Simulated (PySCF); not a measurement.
**One shape, several levels: C5H8O (Methyl cyclopropyl ketone)**

Wanted: a comparison of 6 runs (HF/STO-3G, HF/def2-SVP, wB97X/6-31G*, B3LYP/6-31G*, PBE0/def2-SVP, B3LYP/aug-cc-pVDZ) of C5H8O (Methyl cyclopropyl ketone). Input form: a Python script.

The results are computed with PySCF 2.14.0.

1 further run of the same task is left out (set aside as unsound or not needed).

## Step 1: The molecule

C5H8O: 14 atoms, total charge 0, spin state singlet. As SMILES, `CC(=O)C1CC1`. The coordinates come from a GFN2-xTB relaxation. This is one conformer, not always the lowest.

Bond lengths: C1–C2 1.510 Å, C2–O3 1.208 Å, C2–C4 1.484 Å, C4–C5 1.513 Å, C4–C6 1.513 Å, C5–C6 1.483 Å, C1–H7 1.087 Å, C1–H8 1.088 Å, C1–H9 1.088 Å, C4–H10 1.082 Å, C5–H11 1.079 Å, C5–H12 1.079 Å, C6–H13 1.079 Å, C6–H14 1.079 Å. Some angles: C1–C2–O3 122.8°, C1–C2–C4 114.5°, O3–C2–C4 122.7°, C2–C4–C5 117.4°, C2–C4–C6 117.7°, C5–C4–C6 58.7°, C4–C5–C6 60.6°, C4–C6–C5 60.7°, C2–C1–H7 110.2°, C2–C1–H8 109.6°.

## Step 2: Energy and forces at HF/STO-3G (run 1)

calc.py reads:

```python
from pyscf import gto, scf

molecule = gto.Mole()
molecule.atom = '''
C    0.364090  -0.209010   2.115480
C   -0.073930  -0.627950   0.732460
O   -0.487920  -1.735850   0.484910
C    0.050950   0.430490  -0.299610
C    0.462850   0.002110  -1.691540
C   -0.938570   0.418870  -1.443570
H    0.262460  -1.039260   2.809070
H   -0.246340   0.625720   2.454530
H    1.401410   0.118420   2.086370
H    0.401630   1.390380   0.055080
H    1.120420   0.657020  -2.242380
H    0.657340  -1.050720  -1.828900
H   -1.693920  -0.351480  -1.413080
H   -1.280490   1.371240  -1.818840
'''
molecule.verbose = 3
molecule.max_memory = 1860
molecule.spin = 0
molecule.basis = 'sto-3g'
molecule.build()

mf = scf.RHF(molecule)
mf.conv_tol = 1e-10
mf.kernel()
if not mf.converged:
    mf = mf.newton().run(mf.mo_coeff, mf.mo_occ)

etot = mf.e_tot
print('E = %.10f Eh' % etot)
grad = mf.nuc_grad_method().kernel()
dip = mf.dip_moment()
pop, q = mf.mulliken_pop()
```

Started as:

```sh
$ OMP_NUM_THREADS=1 python calc.py
```

What it wrote:

```text
converged SCF energy = -265.477870702321
E = -265.4778707023 Eh
--------------- RHF gradients ---------------
         x                y                z
0 C    -0.0061127310    -0.0047759892    -0.0218073092
1 C    -0.0020349528     0.0007185458    -0.0122137379
2 O     0.0103938014     0.0273263203     0.0068657166
3 C    -0.0006577997    -0.0194352873     0.0296754174
4 C    -0.0093871849    -0.0002680015    -0.0021381781
5 C     0.0064881247    -0.0051027568    -0.0049211084
6 H    -0.0008991605    -0.0024354531    -0.0005634079
7 H    -0.0015812417     0.0014609981    -0.0013324635
8 H     0.0014215577     0.0006319457    -0.0020786206
9 H     0.0006652652     0.0010248233     0.0013069618
10 H    -0.0000288462    -0.0008296908     0.0023110447
11 H    -0.0003989372     0.0015514187     0.0016248422
12 H     0.0017164145     0.0010511720     0.0011580348
13 H     0.0004156906    -0.0009180453     0.0021128080
----------------------------------------------
Dipole moment(X, Y, Z, Debye):  0.61993,  1.77613,  0.13428
 ** Mulliken pop  **
pop of  0 C 1s            1.99201
pop of  0 C 2s            1.18690
pop of  0 C 2px           1.01950
pop of  0 C 2py           1.02773
pop of  0 C 2pz           0.98161
pop of  1 C 1s            1.99346
pop of  1 C 2s            1.10144
pop of  1 C 2px           0.88444
pop of  1 C 2py           0.85744
pop of  1 C 2pz           0.94650
pop of  2 O 1s            1.99806
pop of  2 O 2s            1.86437
pop of  2 O 2px           1.18836
pop of  2 O 2py           1.34201
pop of  2 O 2pz           1.84814
pop of  3 C 1s            1.99209
pop of  3 C 2s            1.14499
pop of  3 C 2px           1.08776
pop of  3 C 2py           0.99570
pop of  3 C 2pz           0.87988
pop of  4 C 1s            1.99213
pop of  4 C 2s            1.15408
pop of  4 C 2px           0.98491
pop of  4 C 2py           1.01718
pop of  4 C 2pz           0.98158
pop of  5 C 1s            1.99212
pop of  5 C 2s            1.15394
pop of  5 C 2px           0.91896
pop of  5 C 2py           1.03044
pop of  5 C 2pz           1.03451
pop of  6 H 1s            0.92504
pop of  7 H 1s            0.92866
pop of  8 H 1s            0.92876
pop of  9 H 1s            0.93224
pop of  10 H 1s           0.92705
pop of  11 H 1s           0.92002
pop of  12 H 1s           0.91898
pop of  13 H 1s           0.92701
 ** Mulliken atomic charges  **
charge of    0C =     -0.20775
charge of    1C =      0.21672
charge of    2O =     -0.24094
charge of    3C =     -0.10042
charge of    4C =     -0.12987
charge of    5C =     -0.12997
charge of    6H =      0.07496
charge of    7H =      0.07134
charge of    8H =      0.07124
charge of    9H =      0.06776
charge of   10H =      0.07295
charge of   11H =      0.07998
charge of   12H =      0.08102
charge of   13H =      0.07299
```

Run time: 2.2 s. Hardware: 1 thread of Arm Neoverse V2, shared host; peak memory 0.12 GiB.

## Step 3: Energy and forces at HF/def2-SVP (run 2)

run.py reads:

```python
import pyscf.grad
from pyscf import gto

molecule = gto.M(
    atom='''
C    0.364090  -0.209010   2.115480
C   -0.073930  -0.627950   0.732460
O   -0.487920  -1.735850   0.484910
C    0.050950   0.430490  -0.299610
C    0.462850   0.002110  -1.691540
C   -0.938570   0.418870  -1.443570
H    0.262460  -1.039260   2.809070
H   -0.246340   0.625720   2.454530
H    1.401410   0.118420   2.086370
H    0.401630   1.390380   0.055080
H    1.120420   0.657020  -2.242380
H    0.657340  -1.050720  -1.828900
H   -1.693920  -0.351480  -1.413080
H   -1.280490   1.371240  -1.818840
''',
    max_memory=1860,
    verbose=3,
    basis='def2-svp',
    spin=0,
)

myscf = molecule.RHF()
myscf.conv_tol = 1e-10
myscf.kernel()
if not myscf.converged:
    myscf = myscf.newton().run(myscf.mo_coeff, myscf.mo_occ)

energy = myscf.e_tot
print('Final energy', energy)
grad = myscf.Gradients().kernel()
dip = myscf.dip_moment()
pop, q = myscf.mulliken_pop()
```

Started as:

```sh
$ OMP_NUM_THREADS=1 python run.py
```

What it wrote:

```text
converged SCF energy = -268.635503254969
Final energy -268.6355032549691
[... 8 lines left out ...]
Dipole moment(X, Y, Z, Debye):  1.03571,  2.98427,  0.18173
[... 139 lines left out ...]
charge of   13H =      0.06241
```

Run time: 14 s. Hardware: 1 thread of Arm Neoverse V2, shared host; peak memory 0.34 GiB.

Run 3 isn't shown in full; the table further down has it.

## Step 4: Energy and gradient at B3LYP/6-31G(d) (Cartesian functions) (run 4)

run.py reads:

```python
import pyscf.grad
from pyscf import gto, dft

mol = gto.Mole()
mol.atom = '''
C      0.364090    -0.209010     2.115480
C     -0.073930    -0.627950     0.732460
O     -0.487920    -1.735850     0.484910
C      0.050950     0.430490    -0.299610
C      0.462850     0.002110    -1.691540
C     -0.938570     0.418870    -1.443570
H      0.262460    -1.039260     2.809070
H     -0.246340     0.625720     2.454530
H      1.401410     0.118420     2.086370
H      0.401630     1.390380     0.055080
H      1.120420     0.657020    -2.242380
H      0.657340    -1.050720    -1.828900
H     -1.693920    -0.351480    -1.413080
H     -1.280490     1.371240    -1.818840
'''
mol.charge = 0
mol.max_memory = 1860
mol.cart = True
mol.spin = 0
mol.verbose = 4
mol.basis = '6-31g*'
mol.build()

ks = dft.RKS(mol)
ks.xc = 'b3lyp'
ks.grids.level = 5
ks.conv_tol = 1e-10
ks.kernel()
if not ks.converged:
    ks = ks.newton().run(ks.mo_coeff, ks.mo_occ)

energy = ks.e_tot
print('E(%s) = %.9f' % ('B3LYP', energy))
grad = ks.Gradients().kernel()
ks.analyze()
```

Started as:

```sh
$ OMP_NUM_THREADS=1 python run.py
```

What it wrote:

```text
PySCF version 2.14.0

[... 85 lines left out ...]
converged SCF energy = -270.542978585843
[... 29 lines left out ...]
MO #8   energy= -0.866985569376921 occ= 2
[... 13 lines left out ...]
MO #22  energy= -0.293731407134183 occ= 2
[... 13 lines left out ...]
MO #36  energy= 0.275242894293606  occ= 0
[... 13 lines left out ...]
MO #50  energy= 0.714695028116768  occ= 0
[... 13 lines left out ...]
MO #64  energy= 1.05886295870273   occ= 0
[... 13 lines left out ...]
MO #78  energy= 1.86896280262809   occ= 0
[... 13 lines left out ...]
MO #92  energy= 2.484371159238     occ= 0
[... 13 lines left out ...]
MO #106 energy= 4.56713318106584   occ= 0
[... 123 lines left out ...]
Dipole moment(X, Y, Z, Debye):  0.88256,  2.59648,  0.05951
```

It took 54 s on 1 thread of Arm Neoverse V2, shared host; peak memory 1.1 GiB.

Run 5 isn't shown in full; the table further down has it.

## Step 5: Energy and gradient at B3LYP/aug-cc-pVDZ (run 6)

calc.py reads:

```python
from pyscf import gto, dft

mol = gto.Mole()
mol.atom = '''
C        0.364090      -0.209010       2.115480
C       -0.073930      -0.627950       0.732460
O       -0.487920      -1.735850       0.484910
C        0.050950       0.430490      -0.299610
C        0.462850       0.002110      -1.691540
C       -0.938570       0.418870      -1.443570
H        0.262460      -1.039260       2.809070
H       -0.246340       0.625720       2.454530
H        1.401410       0.118420       2.086370
H        0.401630       1.390380       0.055080
H        1.120420       0.657020      -2.242380
H        0.657340      -1.050720      -1.828900
H       -1.693920      -0.351480      -1.413080
H       -1.280490       1.371240      -1.818840
'''
mol.max_memory = 1860
mol.verbose = 4
mol.basis = 'aug-cc-pvdz'
mol.charge = 0
mol.build()

mf = dft.RKS(mol, xc='b3lyp')
mf.conv_tol = 1e-10
mf.grids.level = 5
mf.kernel()
if not mf.converged:
    mf = mf.newton().run(mf.mo_coeff, mf.mo_occ)

etot = mf.e_tot
print('Final energy', etot)
grad = mf.nuc_grad_method().kernel()
mf.analyze()
```

Started as:

```sh
$ OMP_NUM_THREADS=1 python calc.py
```

What it wrote:

```text
PySCF version 2.14.0

[... 108 lines left out ...]
MO #2   energy= -10.2743348601663  occ= 2
[... 25 lines left out ...]
MO #28  energy= 0.0129888622047956 occ= 0
[... 25 lines left out ...]
MO #54  energy= 0.18923038556784   occ= 0
[... 25 lines left out ...]
MO #80  energy= 0.429203223779666  occ= 0
[... 25 lines left out ...]
MO #106 energy= 0.650080561061209  occ= 0
[... 25 lines left out ...]
MO #132 energy= 1.08868520991448   occ= 0
[... 25 lines left out ...]
MO #158 energy= 1.69012827324382   occ= 0
[... 25 lines left out ...]
MO #184 energy= 2.26664538482761   occ= 0
[... 25 lines left out ...]
MO #210 energy= 3.75889926068963   occ= 0
[... 227 lines left out ...]
Dipole moment(X, Y, Z, Debye):  0.95918,  2.82449,  0.07499
```

It took 4.6 min on 1 thread of Arm Neoverse V2, shared host; peak memory 1.8 GiB.

## Step 6: Overview of the runs

```csv
run,level,integration grid,Cartesian functions,energy (Eh),dipole moment (D),HOMO energy (eV),LUMO energy (eV),wall time
1,HF/STO-3G,–,no,-265.477871,1.89,-8.67,7.93,2.2 s
2,HF/def2-SVP,–,no,-268.635503,3.16,-11.07,4.21,14 s
3,wB97X/6-31G* (spherical functions),5,no,-270.473693,2.77,-9.36,2.38,78 s
4,B3LYP/6-31G* (Cartesian functions),5,yes,-270.542979,2.74,-6.59,-0.16,54 s
5,PBE0/def2-SVP,5,no,-270.032932,2.78,-7.08,-0.16,67 s
6,B3LYP/aug-cc-pVDZ,5,no,-270.575916,2.98,-6.95,-0.64,4.6 min
```

## Step 7: Results

```
                       quantity          value
            run 6: total energy  -270.57592 Eh
           run 6: dipole moment         2.98 D
             run 6: HOMO energy       -6.95 eV
             run 6: LUMO energy       -0.64 eV
           run 6: HOMO–LUMO gap        6.30 eV
run 6: largest force on an atom     1.021 eV/Å
```

What this shows: The dipole moment (its size) runs from 1.89 D (HF/STO-3G) to 3.16 D (HF/def2-SVP). The HOMO–LUMO gap runs from 6.30 eV (B3LYP/aug-cc-pVDZ) to 16.60 eV (HF/STO-3G). The two ends differ in method and basis. Totals of different functionals can't be ranked against each other. In run 1 the basis is minimal, so the values are rough. All runs together took 8.2 min, the longest 4.6 min.
